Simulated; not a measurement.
The input, for the program:

```yaml
crystal:
  periodic: [false, false, false]
  atoms:
    - {symbol: Br, position_ang: [0.000000, 0.000000, -1.705667]}
    - {symbol: H, position_ang: [0.000000, 0.000000, 0.308333]}
    - {symbol: O, position_ang: [0.000000, 0.000000, 1.397333]}
basis:
  gaussian: {orbitals: 6-31G}
magnetization: {spin_polarized: false, initial_magnetization: 2}
hamiltonian: {pseudopotentials: {relativity: scalar}}
correlation: {method: ccsdt, electrons: outside_noble_gas}
output: {forces: true}
```

```sh
$ dft run in.yaml --threads 1 --pin off --events-out ev --progress --plain --max-ram 2393MiB
```

Q: Roughly how long does this take on 1 thread of AMD EPYC 9R45, shared host, and how much host memory?

A: 20 s wall and 0.52 GiB.

```
588 factors; integrals over basis functions are off by at most 1.2e-7 eV
mean field evaluation 1: about -72707.2061 eV, gradient 5.5e1 eV
mean field evaluation 2: about -72707.2077 eV, gradient 5.5e1 eV
mean field evaluation 4: about -72714.2005 eV, gradient 4.5e1 eV
mean field evaluation 8: about -72714.2008 eV, gradient 4.5e1 eV
mean field evaluation 16: about -72721.2865 eV, gradient 1.6e-6 eV
mean field evaluation 32: about -72695.5799 eV, gradient 8.9e1 eV
mean field evaluation 64: about -72718.3612 eV, gradient 6.9e-1 eV
mean field evaluation 96: about -72722.7352 eV, gradient 6.9e-6 eV
mean field evaluation 128: about -72722.8198 eV, gradient 5.7e-1 eV
mean field evaluation 160: about -72722.7363 eV, gradient 9.1e-2 eV
...
cycle   9  -3.90734748 eV  change   -1.8e-4 eV  update   4.5e-4
cycle  10  -3.90731943 eV  change    2.8e-5 eV  update   3.1e-4
cycle  11  -3.90742369 eV  change   -1.0e-4 eV  update   1.7e-4
cycle  12  -3.90739179 eV  change    3.2e-5 eV  update   6.4e-5
cycle  13  -3.90739517 eV  change   -3.4e-6 eV  update   3.0e-5
cycle  14  -3.90739460 eV  change    5.7e-7 eV  update   1.2e-5
cycle  15  -3.90739668 eV  change   -2.1e-6 eV  update   5.7e-6
cycle  16  -3.90740040 eV  change   -3.7e-6 eV  update   4.0e-6
cycle  17  -3.90740213 eV  change   -1.7e-6 eV  update   2.1e-6
cycle  18  -3.90740276 eV  change   -6.3e-7 eV  update   8.7e-7
the calculation of the forces begins
Total energy: -72726.64258120 eV, -2672.6548189701 hartree
Relativity: scalar
Atom 0 at     0.000000     0.000000    -1.705667 Å, force     0.000000    -0.000000    -0.636661 eV/Å
Atom 1 at     0.000000     0.000000     0.308333 Å, force    -0.000000    -0.000000     2.530954 eV/Å
Atom 2 at     0.000000     0.000000     1.397333 Å, force     0.000000     0.000000    -1.894293 eV/Å
Dipole moment:     0.000000     0.000000    -0.349555 e Å
```

Forces (eV/Å):
```
Br   0.000  0.000 -0.637
H    0.000  0.000  2.531
O    0.000  0.000 -1.894
```
